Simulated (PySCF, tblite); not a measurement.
# CH3BCl2O: bond homolysis, EPR parameters

What do calculations give for the bond homolysis, EPR parameters of CH3BCl2O (`COB(Cl)Cl`)?

Computed with tblite 0.8.0 and PySCF 2.14.0 and routines of our own; the level stands in each step. Atoms count from 0.

### 1 The system as given

8 atoms, charge 0, multiplicity 1; geometry from: start built from the parent or by distance geometry.

### 2 Optimising the geometry with GFN2-xTB

Job settings and geometry (Å):

```
{"job": {"kind": "relax", "xc": "GFN2-xTB", "basis": "xTB"}, "charge": 0, "multiplicity": 1}
C     -1.007600    -0.397200    -0.019800
O     -0.187800     0.281100     0.870300
B      1.140200     0.492400     0.243900
Cl     1.438400     2.094000    -0.677300
Cl     2.476400    -0.738200     0.442500
H     -0.632400    -1.393500    -0.305400
H     -1.218300     0.232100    -0.933200
H     -1.990800    -0.551900     0.485400
```

Started as:

```bash
> OMP_NUM_THREADS=1 python redox_run.py task.json out
```

This one command runs all jobs of the session in turn.

Standard output:

```text
step      E/eV     max force
  0    -493.25261    3.831
  1    -493.59396    2.301
  2    -493.78781    2.156
  3    -493.85469    0.690
  4    -493.88135    0.319
  5    -493.88582    0.288
  6    -493.90387    0.323
  7    -493.91093    0.270
  8    -493.91835    0.240
  9    -493.92546    0.288
 10    -493.93887    0.419
 11    -493.95906    0.520
 12    -493.98217    0.490
 13    -494.00152    0.369
 14    -494.01659    0.255
 15    -494.02283    0.286
 16    -494.03068    0.269
 17    -494.03441    0.179
 18    -494.03588    0.089
 19    -494.03665    0.107
 20    -494.03742    0.117
 21    -494.03825    0.097
 22    -494.03916    0.110
 23    -494.04001    0.088
 24    -494.04073    0.095
 25    -494.04116    0.054
 26    -494.04146    0.062
 27    -494.04186    0.077
 28    -494.04303    0.187
 29    -494.03894    0.883
 30    -494.04780    0.466
 31    -494.05410    0.564
 32    -494.03557    0.279
 33    -494.05213    0.609
 34    -494.03741    0.212
 35    -494.02953    0.482
 36    -494.04064    0.220
 37    -494.07611    0.683
 38    -494.03992    0.231
 39    -494.03756    0.254
 40    -494.03927    0.199
 41    -494.04049    0.177
 42    -494.03943    0.173
 43    -494.03951    0.142
 44    -493.99633    1.074
 45    -494.03969    0.108
 46    -494.03980    0.081
 47    -494.06638    0.837
 48    -494.03978    0.068
 49    -494.03947    0.148
 50    -494.06594    0.672
 51    -494.03947    0.145
 52    -494.03908    0.216
 53    -494.04038    0.030
 54    -494.00579    1.018
 55    -494.04040    0.033
 56    -494.04087    0.088
 57    -494.03967    0.119
 58    -494.03921    0.246
 59    -494.04193    0.165
 60    -494.03770    0.439
 61    -494.05254    0.468
 62    -494.03728    0.441
 63    -493.99134    1.169
 64    -494.03833    0.351
 65    -494.03875    0.290
 66    -494.03941    0.137
 67    -494.04403    0.241
 68    -494.03895    0.231
 69    -494.03773    0.383
 70    -494.03959    0.099
 71    -494.04106    0.093
 72    -494.03858    0.273
 73    -493.97807    1.274
 74    -494.03884    0.230
 75    -494.03904    0.191
 76    -494.04451    0.258
 77    -494.03813    0.322
 78    -494.03010    0.693
 79    -494.03879    0.228
 80    -494.03919    0.152
 81    -494.06009    0.566
 82    -494.03864    0.238
 83    -494.03748    0.365
 84    -494.03967    0.074
 85    -494.04298    0.210
 86    -494.03861    0.233
 87    -494.03249    0.591
 88    -494.03930    0.130
 89    -494.03996    0.037
 90    -494.00901    0.995
 91    -494.04050    0.048
 92    -494.04141    0.123
 93    -494.03867    0.207
 94    -493.99146    1.143
 95    -494.03909    0.153
 96    -494.03944    0.103
 97    -494.07182    0.738
 98    -494.03940    0.099
 99    -494.03838    0.224
100    -494.04310    0.237
101    -494.01898    0.827
102    -494.04304    0.239
103    -494.05019    0.475
104    -494.04020    0.035
105    -494.03887    0.155
106    -494.06531    0.707
107    -494.03881    0.156
108    -494.03553    0.380
109    -494.04025    0.035
110    -494.04217    0.208
111    -494.03563    0.371
112    -494.05353    0.596
113    -494.03533    0.371
114    -493.90179    1.657
115    -494.03532    0.374
116    -494.03723    0.271
117    -494.03980    0.050
118    -494.04266    0.229
119    -494.02664    0.631
120    -494.04672    0.429
121    -494.09147    0.913
122    -494.04302    0.300
123    -494.04000    0.080
124    -494.02843    0.529
125    -494.04130    0.166
126    -494.04317    0.319
127    -494.03656    0.243
128    -494.05405    0.687
129    -494.03617    0.267
130    -493.91104    1.584
131    -494.03637    0.234
132    -494.03819    0.160
133    -494.04046    0.261
134    -494.04425    0.430
135    -494.03093    1.203
136    -494.04390    0.430
137    -494.04461    0.529
138    -494.05110    1.288
139    -494.05002    1.004
140    -494.05541    1.355
141    -494.01312    1.887
142    -494.05826    1.463
143    -494.06068    1.545
144    -494.06984    2.044
145    -494.07661    1.934
146    -494.08751    2.134
147    -494.08473    2.647
148    -494.10069    2.308
149    -494.10697    2.472
150    -494.00144    2.593
151    -494.11905    2.778
152    -494.10948    2.215
153    -494.13230    2.423
154    -494.11582    2.940
155    -494.14256    2.501
156    -494.10872    2.757
157    -494.15832    2.529
158    -494.16872    2.546
159    -494.18149    2.567
160    -494.20316    2.345
161    -494.21030    2.313
162    -494.21263    2.325
163    -494.21280    2.379
164    -494.21258    2.392
165    -494.21423    2.294
166    -494.21553    2.236
167    -494.21855    2.132
168    -494.22201    2.055
169    -494.22674    1.989
170    -494.23268    1.927
171    -494.24221    1.821
172    -494.25549    1.639
173    -494.27232    1.337
174    -494.29154    0.921
175    -494.30719    0.774
176    -494.31561    0.692
177    -494.32091    0.598
178    -494.32430    0.579
179    -494.32639    0.584
180    -494.32783    0.585
181    -494.32905    0.630
182    -494.33005    0.680
183    -494.33091    0.677
184    -494.33246    0.684
185    -494.33576    0.710
186    -494.34337    0.779
187    -494.35867    0.959
188    -494.37051    1.036
189    -494.39169    0.861
190    -494.42777    0.663
191    -494.43872    0.507
192    -494.44748    0.291
193    -494.44705    0.276
194    -494.45334    0.201
195    -494.45506    0.166
196    -494.45794    0.166
197    -494.45967    0.128
198    -494.46040    0.053
199    -494.46056    0.035
200    -494.46061    0.037
201    -494.46062    0.044
202    -494.46063    0.049
203    -494.46063    0.052
204    -494.46064    0.054
205    -494.46066    0.059
206    -494.46071    0.064
207    -494.46082    0.076
208    -494.46111    0.100
209    -494.46155    0.120
210    -494.46216    0.100
211    -494.46378    0.053
212    -494.46360    0.147
213    -494.46454    0.054
214    -494.46519    0.041
215    -494.46435    0.294
216    -494.46622    0.044
217    -494.46663    0.034
218    -494.46366    0.308
219    -494.46687    0.029
220    -494.46703    0.028
221    -494.46665    0.160
222    -494.46730    0.033
223    -494.46742    0.038
224    -494.46755    0.091
225    -494.46773    0.043
226    -494.46785    0.027
227    -494.46810    0.020
228    -494.46817    0.020
229    -494.46820    0.006
```

Relaxation path: (not every step is listed) (the energy doesn't fall at every step)

| step | energy from step 0 (eV) | largest force (eV/Å) |
| --- | --- | --- |
| 0 | 0.0000 | 3.8311 |
| 1 | -0.3413 | 2.3010 |
| 2 | -0.5352 | 2.1557 |
| 3 | -0.6021 | 0.6899 |
| 4 | -0.6287 | 0.3187 |
| 5 | -0.6332 | 0.2880 |
| 6 | -0.6513 | 0.3235 |
| 7 | -0.6583 | 0.2697 |
| 8 | -0.6657 | 0.2396 |
| 29 | -0.7863 | 0.8830 |
| 50 | -0.8133 | 0.6720 |
| 71 | -0.7885 | 0.0935 |
| 92 | -0.7888 | 0.1233 |
| 113 | -0.7827 | 0.3714 |
| 134 | -0.7916 | 0.4302 |
| 155 | -0.8899 | 2.5009 |
| 176 | -1.0630 | 0.6917 |
| 197 | -1.2071 | 0.1282 |
| 218 | -1.2111 | 0.3079 |
| 224 | -1.2149 | 0.0912 |
| 225 | -1.2151 | 0.0425 |
| 226 | -1.2152 | 0.0273 |
| 227 | -1.2155 | 0.0195 |
| 228 | -1.2156 | 0.0197 |
| 229 | -1.2156 | 0.0065 |

Distances of close pairs at the start and the end, largest changes first:

| bond | before (Å) | after (Å) | change (Å) |
| --- | --- | --- | --- |
| O1–B2 | 1.483 | 1.320 | -0.163 |
| B2–Cl3 | 1.872 | 1.753 | -0.119 |
| B2–Cl4 | 1.827 | 1.728 | -0.099 |
| C0–H6 | 1.129 | 1.091 | -0.038 |
| C0–O1 | 1.387 | 1.417 | +0.029 |
| C0–H7 | 1.116 | 1.090 | -0.026 |
| C0–H5 | 1.102 | 1.090 | -0.012 |

The end geometry stands in the next job.

### 3 Vibrational analysis with GFN2-xTB

Job settings and geometry (Å):

```
{"job": {"kind": "ir", "xc": "GFN2-xTB", "basis": "xTB"}, "charge": 0, "multiplicity": 1}
C     -1.101022    -0.333082     0.135603
O      0.291344    -0.586147     0.198562
B      1.276694     0.246330    -0.081544
Cl     1.019968     1.898974    -0.606553
Cl     2.889126    -0.352847     0.085785
H     -1.540103    -1.054627    -0.553883
H     -1.303927     0.683468    -0.205132
H     -1.513964    -0.483243     1.133510
```

Standard output:

```text
mode    cm-1     km/mol
  1      76.3      0.10
  2     168.4      0.36
  3     181.1      7.65
  4     229.4      4.01
  5     379.8     12.43
  6     428.7     33.40
  7     481.6      0.39
  8     762.1    144.84
  9     973.5     49.61
 10    1121.1      0.90
 11    1129.6     22.94
 12    1293.8    337.31
 13    1400.5     71.18
 14    1450.1      3.55
 15    1452.8     13.34
 16    2983.3     15.55
 17    2992.3      4.58
 18    2996.6     10.27
ZPE 122.623  H(298)-E 141.878  G(298)-E 41.162 kJ/mol  S 337.80 J/(mol K)
```

Which atoms move in the most intense modes:

| cm⁻¹ | km/mol | atoms |
| --- | --- | --- |
| 429 | 33.4 | B2 83 %, O1 12 % |
| 762 | 144.8 | B2 84 % |
| 974 | 49.6 | C0 41 %, B2 26 %, O1 24 % |
| 1130 | 22.9 | H6 41 %, C0 20 %, H5 16 %, H7 14 % |
| 1294 | 337.3 | O1 41 %, B2 38 %, C0 11 % |
| 1400 | 71.2 | H6 29 %, H5 25 %, H7 25 % |
| 1453 | 13.3 | H7 44 %, H5 40 %, H6 10 % |
| 2983 | 15.6 | H6 92 % |

### 4 Relaxing the molecule at PBE0-D3(BJ)/def2-SVP

Settings changed since step 3:

```diff
@@ -1,2 +1,2 @@
-{"job": {"kind": "ir", "xc": "GFN2-xTB", "basis": "xTB"}, "charge": 0, "multiplicity": 1}
+{"job": {"xc": "PBE0", "basis": "def2-SVP", "d3": "d3bj", "grid": 1, "kind": "geom"}, "charge": 0, "multiplicity": 1}
 C     -1.101022    -0.333082     0.135603
```

Standard output:

```text
step   0  E = -1059.66567471  max force = 0.015392
step   1  E = -1059.66648974  max force = 0.006775
step   2  E = -1059.66662463  max force = 0.000805
step   3  E = -1059.66662962  max force = 0.000294
optimisation converged
```

Wall time 11 s (1 thread of Arm Neoverse V1, shared host).

Relaxation path:

| step | energy from step 0 (eV) | largest force component (eV/Å) |
| --- | --- | --- |
| 0 | 0.0000 | 0.7915 |
| 1 | -0.0222 | 0.3484 |
| 2 | -0.0258 | 0.0414 |
| 3 | -0.0260 | 0.0151 |

Close pairs (by a distance rule), those that changed most:

| bond | before (Å) | after (Å) | change (Å) |
| --- | --- | --- | --- |
| B2–Cl4 | 1.728 | 1.755 | +0.027 |
| B2–Cl3 | 1.753 | 1.767 | +0.014 |
| O1–B2 | 1.320 | 1.330 | +0.010 |
| C0–H5 | 1.090 | 1.100 | +0.009 |
| C0–H7 | 1.090 | 1.099 | +0.009 |
| C0–H6 | 1.091 | 1.100 | +0.009 |
| C0–O1 | 1.417 | 1.408 | -0.008 |

The final coordinates are the input of the step that follows.

| at the end point | value |
| --- | --- |
| point group (found at 0.08 Å tolerance) | Cs |
| rotational constants (GHz, main isotopes) | 3.754, 2.425, 1.487 |
| dipole moment (D) | 2.45 |

### 5 Harmonic vibrations (CH3BCl2O): PBE0-D3(BJ)/def2-SVP

Job settings and geometry (Å):

```
{"job": {"xc": "PBE0", "basis": "def2-SVP", "d3": "d3bj", "grid": 2, "kind": "hessian"}, "charge": 0, "multiplicity": 1}
C     -1.089873    -0.333624     0.153760
O      0.292131    -0.599058     0.207718
B      1.279391     0.238476    -0.098164
Cl     0.991858     1.899078    -0.628658
Cl     2.930896    -0.340971     0.033446
H     -1.559217    -1.048926    -0.536935
H     -1.295225     0.692098    -0.185765
H     -1.517649    -0.480466     1.155901
```

Standard output:

```text
coarse grid: 8368 points
cycle   1  E = -1059.4916219584  dE =  5.467e-01  |g| = 5.384e-01  |ddm| = 2.919e+00
cycle   2  E = -1059.4133353954  dE =  7.829e-02  |g| = 8.436e-01  |ddm| = 1.007e+00
cycle   3  E = -1059.5491239898  dE = -1.358e-01  |g| = 8.069e-02  |ddm| = 6.366e-01
cycle   4  E = -1059.5504272031  dE = -1.303e-03  |g| = 2.757e-02  |ddm| = 1.083e-01
cycle   5  E = -1059.5506131713  dE = -1.860e-04  |g| = 7.864e-03  |ddm| = 3.491e-02
cycle   6  E = -1059.5506296475  dE = -1.648e-05  |g| = 1.128e-03  |ddm| = 8.952e-03
cycle   7  E = -1059.5506299335  dE = -2.859e-07  |g| = 3.476e-04  |ddm| = 1.175e-03
final grid: 73232 points
cycle   8  E = -1059.6666003043  dE = -1.527e-05  |g| = 8.097e-03  |ddm| = 1.702e-02
cycle   9  E = -1059.6665850147  dE =  1.529e-05  |g| = 1.232e-02  |ddm| = 1.333e-02
cycle  10  E = -1059.6666129584  dE = -2.794e-05  |g| = 9.406e-04  |ddm| = 8.155e-03
cycle  11  E = -1059.6666131726  dE = -2.142e-07  |g| = 1.404e-04  |ddm| = 9.526e-04
cycle  12  E = -1059.6666131774  dE = -4.774e-09  |g| = 3.224e-05  |ddm| = 1.871e-04
cycle  13  E = -1059.6666131776  dE = -2.283e-10  |g| = 1.084e-05  |ddm| = 4.398e-05
cycle  14  E = -1059.6666131777  dE = -2.592e-11  |g| = 3.620e-06  |ddm| = 1.441e-05
converged SCF energy = -1059.6666131777

mode    cm-1
  1      40.7
  2     147.9
  3     220.3
  4     263.4
  5     411.0
  6     516.1
  7     553.5
  8     993.7
  9    1061.7
 10    1187.0
 11    1187.0
 12    1407.6
 13    1474.2
 14    1474.5
 15    1517.2
 16    3063.5
 17    3170.2
 18    3173.5
ZPE 130.770  H(298)-E 149.410  G(298)-E 49.500 kJ/mol  S 335.10 J/(mol K)
```

Run time: 77 s. Hardware: 1 thread of Arm Neoverse V1, shared host; peak memory 1.4 GiB.

Zero-point energy 130.77 kJ/mol (xTB gave 122.62).

### 6 Single point (CH3BCl2O): M06-2X/def2-TZVP

Geometry: PBE0-D3(BJ)/def2-SVP.

Settings changed since step 5:

```diff
@@ -1,2 +1,2 @@
-{"job": {"xc": "PBE0", "basis": "def2-SVP", "d3": "d3bj", "grid": 2, "kind": "hessian"}, "charge": 0, "multiplicity": 1}
+{"job": {"kind": "sp", "xc": "M06-2X", "basis": "def2-TZVP", "grid": 3}, "charge": 0, "multiplicity": 1}
 C     -1.089873    -0.333624     0.153760
```

Standard output:

```text
coarse grid: 35592 points
cycle   1  E = -1060.4452828759  dE =  7.211e-01  |g| = 5.578e-01  |ddm| = 2.188e+00
cycle   2  E = -1060.4302874680  dE =  1.500e-02  |g| = 6.762e-01  |ddm| = 6.666e-01
cycle   3  E = -1060.5097856099  dE = -7.950e-02  |g| = 5.676e-02  |ddm| = 3.266e-01
cycle   4  E = -1060.5103025616  dE = -5.170e-04  |g| = 3.061e-02  |ddm| = 5.737e-02
cycle   5  E = -1060.5105050288  dE = -2.025e-04  |g| = 5.792e-03  |ddm| = 2.418e-02
cycle   6  E = -1060.5105129408  dE = -7.912e-06  |g| = 2.073e-03  |ddm| = 5.317e-03
final grid: 109432 points
cycle   7  E = -1060.5125450304  dE = -1.161e-05  |g| = 4.288e-03  |ddm| = 1.698e-02
cycle   8  E = -1060.5125464212  dE = -1.391e-06  |g| = 2.917e-03  |ddm| = 5.112e-03
cycle   9  E = -1060.5125477505  dE = -1.329e-06  |g| = 4.692e-04  |ddm| = 2.090e-03
cycle  10  E = -1060.5125477875  dE = -3.701e-08  |g| = 1.097e-04  |ddm| = 2.633e-04
cycle  11  E = -1060.5125477898  dE = -2.335e-09  |g| = 4.271e-05  |ddm| = 9.033e-05
converged SCF energy = -1060.5125477898
```

Run time: 15 s. Hardware: 1 thread of Arm Neoverse V1, shared host; peak memory 0.84 GiB.

Orbitals, density, ELF and potential are computed afterwards from the orbital file.

Frontier orbitals at M06-2X/def2-TZVP, with the share of their density that lies nearest to each atom:

| orbital | energy (eV) | lies on |
| --- | --- | --- |
| HOMO | -10.28 | Cl4 56 %; Cl3 39 % |
| LUMO | 0.67 | B2 56 %; Cl3, Cl4 about 14 % each; O1 13 % |

ELF in a plane through or near 6 of the atoms.

Ten even steps from ' ' (0.00) to '@' (1.00):
```
                                                        
                                                        
                ..........                              
            ..--==++++++++--..                          
          ..--**%%%%%%%%%%**::                          
          ::++%%@@::++--@@##..  ++%%##::                
          ..==##%%==##..%%==  ==@@@@@@++                
              ==####**##**..  @@@@@@@@==                
        ..      --##%%##::    %%@@@@##..                
      --****++----..::..====--++::--==::                
    ..++%%%%%%##%%--**..%%########..++==..              
    ::**%%##--::##%%--==##++::##==****==..              
    ..++%%==--##==**::::##%%%%++..====::                
      --####++==%%**::..**%%%%==    ..                  
      ..==##%%@@%%++..  ::**++..                        
        ..==++**++--                                    
            ..::..                                      
                                                        
                                                        
                                                        
```
The map spans 10.7 Å across and 8.6 Å up, centred on the molecule. Atoms in the plane (x, y in Å): C0 (1.1, -0.1), O1 (-0.1, -0.7), B2 (-1.3, 0.0), Cl3 (-1.4, 1.7), Cl4 (-2.8, -1.0), H6 (1.1, 1.0).

log10 of the density (e/Å³) in the same plane.

Ten even steps from ' ' (-4.0) to '@' (2.0):
```
                  ......                                
            ....::::::::::....                          
          ..::::----------::::..                        
        ..::----==++++++==----::....                    
        ..----==++******++====--::::::..                
      ..::--==++**##@@##**++========--::..              
      ..::--==++**%%@@##**++==++++++==--::..            
    ....::--==++**####****++++**##**++==--....          
  ....::--====++++******++++++**##****==--::..          
  ..::--==++++++****####********####**++==::::          
..::--==++**********%%##########%%##**++==--::..        
..::--==**########******##@@%%##******++==--::..        
..::--==**##%%@@##**++++######**++++++==--::..          
..::--==++**####**++++++++****++======----::..          
  ..::--==++****++++============----::::::..            
    ..::--========----::::::::::........                
      ..::--------::::........                          
        ....::::......                                  
                                                        
                                                        
```
The map spans 10.7 Å across and 8.6 Å up, centred on the molecule. Atoms in the plane (x, y in Å): C0 (1.1, -0.1), O1 (-0.1, -0.7), B2 (-1.3, 0.0), Cl3 (-1.4, 1.7), Cl4 (-2.8, -1.0), H6 (1.1, 1.0).

On the surface of density 0.002 e/bohr³ the electrostatic potential runs from -0.76 V near O1 to 1.18 V near B2.

### 7 Relaxing the molecule with GFN2-xTB

This step treats CH₃BClO radical, labelled `CO[B]Cl` (the label fixes atoms and charge, not where charge and spin sit).

Job settings and geometry (Å):

```
{"job": {"kind": "relax", "xc": "GFN2-xTB", "basis": "xTB"}, "charge": 0, "multiplicity": 2}
C     -1.073600    -0.339700     0.148500
O      0.281400    -0.590400     0.184700
B      1.296800     0.230900    -0.095000
Cl     2.928400    -0.326300     0.012800
H     -1.562400    -1.052800    -0.525600
H     -1.306200     0.690400    -0.194500
H     -1.517200    -0.474600     1.144900
```

Standard output:

```text
step      E/eV     max force
  0    -367.30632    1.093
  1    -367.32526    0.345
  2    -367.32789    0.195
  3    -367.33020    0.174
  4    -367.33325    0.226
  5    -367.33490    0.173
  6    -367.33555    0.075
  7    -367.33575    0.039
  8    -367.33594    0.060
  9    -367.33617    0.065
 10    -367.33641    0.053
 11    -367.33662    0.053
 12    -367.33679    0.053
 13    -367.33698    0.052
 14    -367.33715    0.043
 15    -367.33726    0.025
 16    -367.33730    0.013
 17    -367.33731    0.010
 18    -367.33732    0.009
```

Along the way:

| step | energy from step 0 (eV) | largest force (eV/Å) |
| --- | --- | --- |
| 0 | 0.0000 | 1.0929 |
| 1 | -0.0189 | 0.3449 |
| 2 | -0.0216 | 0.1947 |
| 3 | -0.0239 | 0.1744 |
| 4 | -0.0269 | 0.2263 |
| 5 | -0.0286 | 0.1731 |
| 6 | -0.0292 | 0.0755 |
| 7 | -0.0294 | 0.0395 |
| 8 | -0.0296 | 0.0596 |
| 9 | -0.0298 | 0.0648 |
| 10 | -0.0301 | 0.0526 |
| 11 | -0.0303 | 0.0525 |
| 12 | -0.0305 | 0.0532 |
| 13 | -0.0307 | 0.0515 |
| 14 | -0.0308 | 0.0429 |
| 15 | -0.0309 | 0.0247 |
| 16 | -0.0310 | 0.0134 |
| 17 | -0.0310 | 0.0104 |
| 18 | -0.0310 | 0.0090 |

Close pairs (by a distance rule), those that changed most:

| bond | before (Å) | after (Å) | change (Å) |
| --- | --- | --- | --- |
| C0–O1 | 1.378 | 1.404 | +0.025 |
| C0–H5 | 1.110 | 1.093 | -0.017 |
| O1–B2 | 1.336 | 1.327 | -0.009 |
| C0–H6 | 1.099 | 1.092 | -0.007 |
| C0–H4 | 1.096 | 1.092 | -0.004 |
| B2–Cl3 | 1.727 | 1.727 | -0.000 |

The next job starts from the end point, and lists it.

### 8 Infrared spectrum with GFN2-xTB

Job settings and geometry (Å):

```
{"job": {"kind": "ir", "xc": "GFN2-xTB", "basis": "xTB"}, "charge": 0, "multiplicity": 2}
C     -1.085426    -0.333872     0.146735
O      0.298756    -0.564340     0.176214
B      1.290747     0.267983    -0.113120
Cl     2.889041    -0.369784     0.034758
H     -1.542241    -1.058941    -0.529897
H     -1.319311     0.679359    -0.191064
H     -1.484445    -0.483067     1.152181
```

Standard output:

```text
mode    cm-1     km/mol
  1      84.8      0.79
  2     169.6      0.54
  3     200.1      8.07
  4     355.1     11.17
  5     770.8     54.17
  6     970.6     27.31
  7    1127.5     15.29
  8    1129.6      1.06
  9    1316.4    356.25
 10    1410.7     23.16
 11    1461.6      4.69
 12    1466.2     13.33
 13    2947.1     41.40
 14    2974.8     15.45
 15    2984.3     23.28
ZPE 115.854  H(298)-E 132.314  G(298)-E 39.883 kJ/mol  S 310.02 J/(mol K)
```

The strongest bands and the atoms that carry them (share of the mass-weighted mode):

| cm⁻¹ | km/mol | atoms |
| --- | --- | --- |
| 771 | 54.2 | B2 78 %, Cl3 14 % |
| 971 | 27.3 | C0 42 %, B2 26 %, O1 24 % |
| 1128 | 15.3 | H5 40 %, H6 23 %, C0 20 % |
| 1316 | 356.2 | O1 44 %, B2 35 %, C0 12 % |
| 1411 | 23.2 | H5 27 %, H4 27 %, H6 27 % |
| 2947 | 41.4 | H5 93 % |
| 2975 | 15.4 | H6 51 %, H4 40 % |
| 2984 | 23.3 | H4 53 %, H6 42 % |

[end of part 1 of 4]
